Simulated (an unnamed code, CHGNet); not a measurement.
Lattice parameter c (Å) of solids drawn from the class of elemental solids other than molecular ones, at two levels: the machine-learned potential CHGNet-r²SCAN (trained on r²SCAN data), and r²SCAN (unnamed code, plane waves, PAW).

```tsv
solid	CHGNet-r²SCAN	r²SCAN	shift (%)
white tin (β-Sn)	5.007	3.187	-36
double-hcp La	12.268	12.039	-1.87
hcp Tc	4.367	4.382	+0.34
hcp Sc	5.306	5.192	-2.15
hcp Ti	4.741	4.638	-2.17
hcp Re	4.437	4.461	+0.54
hcp Co	4.023	4.019	-0.10
hcp Lu	5.451	5.454	+0.06
hcp Hf	5.175	5.044	-2.53
hcp Zn	5.037	4.924	-2.24
```

The shifts run from -36 % to +0.54 %, with a median of -2.01 %.

White tin's row compares two different structures. With CHGNet-r²SCAN the crystal leaves the β-Sn shape as it relaxes and ends in a nearly cubic cell (a = 5.135 Å, c = 5.007 Å), while r²SCAN keeps the flat β-Sn cell (a = 5.885 Å, c = 3.187 Å).

Of 10 rows, r²SCAN is the larger in 3 and the smaller in 7.

The unnamed code's runs of these crystals have no spin polarisation, but for hcp Co. Meta-GGAs and exact exchange favour moments, which can bear on hcp Sc, hcp Ti, hcp Co.

Density-functional runs with spin start from parallel moments for hcp Co.

Spin–orbit coupling is left out, also for the solids with elements from indium on (white tin (β-Sn), double-hcp La, hcp Re, hcp Lu, hcp Hf); its size isn't shown.

The unnamed code's density-functional and Hartree–Fock values are scalar-relativistic unless marked +SOC, with PAW data made under PBE.
